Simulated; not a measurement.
Input:

Input:
```yaml
crystal:
  periodic: [false, false, false]
  atoms:
    - {symbol: F, position_ang: [-1.12968485, -0.21998396, 0.01408414]}
    - {symbol: C, position_ang: [-0.02344835, 0.49606341, 0.02044072]}
    - {symbol: F, position_ang: [1.14531708, -0.11072499, -0.02771129]}
basis:
  gaussian:
    orbitals: def2-TZVP
hamiltonian:
  xc: {name: PBE}
magnetization: {spin_polarized: true, initial_magnetization: 2}
relax: {f_tol: 0.003, max_steps: 100}
```

Q: Predict the final energy.

A: -237.49352 Eh (PBE/def2-TZVP). The basis has 93 functions.

This is an excited triplet: at this geometry the singlet lies 2.05 eV lower at RI-MP2/CBS(aug-cc-pVTZ,aug-cc-pVQZ)+[CCSD(T)-MP2]/aug-cc-pVTZ.
